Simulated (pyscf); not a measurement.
`[F][C]([F])([F])[O][SiH3]` + `[H]` [doublet] → `[F][C]([F])[O][SiH3]` [doublet] + `[FH]` (atom transfer; doublet surface; C–F broken, F–H formed). Single points on ωB97X-D3(BJ)/def2-SVP structures (PySCF, gas phase). Energies in kJ/mol from the separated reactants.

```
level                   barrier  reaction energy
----------------------  -------  ---------------
PBE/def2-TZVP                 …                …
r²SCAN/def2-TZVP          111.2            -43.6
PBE0-D3(BJ)/def2-TZVP     139.3            -37.4
M06-2X/def2-TZVP          164.7            -31.4
ωB97M-D3(BJ)/def2-TZVP        …            -34.4
HF/def2-TZVP              259.4            -29.7
```

Problem. Fill in the missing entries.

Solution. 
- PBE/def2-TZVP, barrier: 99.1
- PBE/def2-TZVP, reaction energy: -44.4
- ωB97M-D3(BJ)/def2-TZVP, barrier: 156.2

The functionals in the table span 65.6 kJ/mol in this barrier, from PBE to M06-2X. From the product side, O=C(F)–F + SiH₃• + HF lies, by one bond made or cut, 96.7 kJ/mol under this saddle at ωB97M-D3(BJ). This is the saddle that the search found; another between the same sides may lie lower. The angle at the transferred F is 179°.
